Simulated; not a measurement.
Reaction (formal exchange of groups at a C–Cl bond): `C=C(Cl)C(C)=O` + CH₄ → `C=C(C)C(C)=O` + HCl

Isolated molecules relaxed with PBE0-D4/def2-TZVP; ΔE leaves out vibrations. CBS: MP2 limit from def2 TZ/QZ plus the TZ coupled-cluster correction, frozen cores. This one scheme is used for every species. Functionals use def2-TZVPP. B3LYP here is the variant with VWN-RPA as its local correlation; programs differ in this. Each species was taken in one conformer, which may not be the lowest.

```tsv
level	ΔE (kJ/mol)	difference from CCSD(T)/CBS
PBE-D4	-21.5	10.1
r2SCAN-D4	-23.9	7.7
PBE0-D4	-28.0	3.6
B3LYP-D4	-25.7	5.9
ωB97X-V	-29.4	2.2
ωB97M-V	-29.5	2.1
B2PLYP	-27.0	4.6
PBE	-20.9	10.7
r2SCAN	-23.5	8.1
PBE0	-27.4	4.2
B3LYP	-25.0	6.6
HF/def2-TZVPP	-37.4	-5.8
MP2/def2-TZVPP	-30.3	1.3
SCS-MP2/def2-TZVPP	-30.1	1.5
CCSD/def2-TZVPP	-35.9	-4.3
CCSD(T)/def2-TZVPP	-33.1	-1.5
HF/def2-QZVPP	-37.5	-5.9
MP2/def2-QZVPP	-29.5	2.1
SCS-MP2/def2-QZVPP	-29.7	1.9
HF/CBS(def2)	-37.5	-5.9
MP2/CBS(def2)	-28.8	2.8
CCSD/CBS(def2)	-34.4	-2.8
CCSD(T)/CBS	-31.6	0
```

Largest T1 diagnostic among the species: 0.013.

In def2-TZVPP, CCSD(T) changes the Hartree–Fock value by +4.3 kJ/mol (the triples alone add +2.8 kJ/mol) and MP2 changes it by +7.1 kJ/mol. From PBE to PBE0 (25 % exact exchange), in def2-TZVPP and without D4, ΔE moves by −6.5 kJ/mol.

CCSD(T)/CBS has its own doubt, a few kJ/mol and more with outer-core shells, so smaller differences from it don't rank the levels.

Wall-clock times of runs on species here (2 to 14 atoms): B97M-V/def2-TZVPP single point (2 runs), 0.7 to 1 s each on 2 threads; CCSD(T)/def2-TZVPP single point (4 runs), 0.25 s to 19 min each on 2 to 4 threads. They ran on Arm Neoverse V1 or Arm Neoverse V2 (where recorded). Some hosts were shared, so the times are rough. The program was a development build.
